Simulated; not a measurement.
Input file:

```yaml
crystal:
  periodic: [false, false, false]
  atoms:
    - {symbol: B, position_ang: [0.000000, 0.000000, 1.132296]}
    - {symbol: Be, position_ang: [0.000000, 0.000000, -1.447704]}
    - {symbol: H, position_ang: [0.000000, 1.003181, 1.794152]}
    - {symbol: H, position_ang: [0.000000, -1.003180, 1.794152]}
    - {symbol: H, position_ang: [0.000000, 0.000000, -2.788933]}
basis:
  gaussian: {orbitals: aug-cc-pVDZ}
correlation: {active_space: {ras: {orbitals: [4, 0, 67], electrons: 8, max_holes: 2, max_particles: 2}, fixed_orbitals: true}}
scf: {lower_state_search: off}
output: {forces: true}
```

```sh
$ dft run in.yaml --threads 1 --pin off --events-out ev --progress --plain --max-ram 2393MiB
```

Output:

```
these checks for a lower state are left out or cut short: starts, cluster_reference, orbital_swaps, neighbouring_geometries, increment
689 factors; integrals over basis functions are off by at most 1.0e-3 eV
mean field evaluation 1: about -1113.1155 eV, gradient 1.3e1 eV
mean field evaluation 2: about -1113.1267 eV, gradient 1.3e1 eV
mean field evaluation 4: about -1114.3898 eV, gradient 9.7e-1 eV
mean field evaluation 8: about -1114.3963 eV, gradient 6.4e-4 eV
mean field -1114.39632962 eV, -40.9533097484 hartree, gradient 4.5e-6 eV, S^2 0.000000; 0 other end points of the search recorded, 0 dependent functions left out
reference -1114.39632962 eV, -40.9533097484 hartree; 6, 6 occupied and 67, 67 virtual orbitals, 689 factors
Error: with vectors over 29079 determinants and the model space of their search the run needs 2.56 GiB of the host's memory, and 2.33 GiB are given
refused for memory
```

The run gave no result to rely on (out of memory).

Ran on 1 thread of Arm Neoverse V1, shared host: 0.81 s wall, 0.18 GiB peak host memory.
